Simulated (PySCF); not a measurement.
Isomers of C5H10O, one GFN2-xTB conformer each. Single-point energies are computed at PBE0/pcSseg-1 (PySCF, gas phase, no added dispersion term), electronic only.

```csv
SMILES,GFN2-xTB relative energy (kcal/mol)
C=CCOCC,13.8
CCC[C@@H]1CO1,0.0
C=C(CC)CO,8.1
C[C@H](O)C1CC1,2.0
```

Conformers: `[CH2:1]=[CH:2][CH2:3][O:4][CH2:5][CH3:6]` with C1–C2–C3–O4 -141°, C2–C3–O4–C5 -178°, C3–O4–C5–C6 -179°; `[CH3:1][CH2:2][CH2:3][C@@H:4]1[CH2:5][O:6]1` with C1–C2–C3–C4 66°, C2–C3–C4–C5 -97°; `[CH2:1]=[C:2]([CH2:3][CH3:4])[CH2:5][OH:6]` with C1–C2–C3–C4 95°, C1–C2–C5–O6 -12°, C2–C5–O6–H -54°; `[CH3:1][C@H:2]([OH:3])[CH:4]1[CH2:5][CH2:6]1` with C1–C2–O3–H -64°, C1–C2–C4–C5 -161°.

Task: What does PBE0/pcSseg-1 give for the same structures?

Result: 
```csv
SMILES,PBE0/pcSseg-1 E (Eh),PBE0/pcSseg-1 (kcal/mol),GFN2-xTB (kcal/mol),point group
C=C(CC)CO,-271.39125,0.0,8.1,C1
C[C@H](O)C1CC1,-271.39014,0.7,2.0,C1
CCC[C@@H]1CO1,-271.38084,6.5,0.0,C1
C=CCOCC,-271.37746,8.6,13.8,C1
```

GFN2-xTB puts CCC[C@@H]1CO1 lowest instead; measured from each level's own lowest isomer, the values differ by up to 8.1 kcal/mol (C=C(CC)CO: 8.1 against 0.0). As drawn, the lowest has an O–H bond, which the highest lacks. Neighbours under 2.5 kcal/mol apart (C=C(CC)CO and C[C@H](O)C1CC1; CCC[C@@H]1CO1 and C=CCOCC) can change places with a better method, another conformer or zero-point energy.

Task: Which frontier levels, dipoles and rotational constants go with these structures?

Result: 
| SMILES | HOMO (eV, PBE0/pcSseg-1) | LUMO (eV) | dipole (D) | A, B, C (MHz) |
| --- | --- | --- | --- | --- |
| C=C(CC)CO | -7.21 | 0.40 | 1.84 | 5868, 2236, 1878 |
| C[C@H](O)C1CC1 | -7.60 | 1.39 | 1.64 | 6061, 2624, 2029 |
| CCC[C@@H]1CO1 | -7.69 | 1.46 | 2.02 | 7479, 2212, 1875 |
| C=CCOCC | -7.25 | 0.30 | 1.26 | 16009, 1378, 1331 |

Task: As an exercise, what shares would exp(−E/RT) give at 2000 K from these electronic energies alone (no entropy, no degeneracies)?

Result: RT = 3.974 kcal/mol: C=C(CC)CO 46.6 %, C[C@H](O)C1CC1 39.1 %, CCC[C@@H]1CO1 9.0 %, C=CCOCC 5.3 %.

Run times: 4 timed runs behind this (PBE0/pcSseg-1 NMR shielding; inputs of 16 atoms) took 17 to 57 s of wall time each, on one thread of various Arm Neoverse and Intel Xeon processors (where recorded). Some hosts were shared with other jobs, which can slow a run.
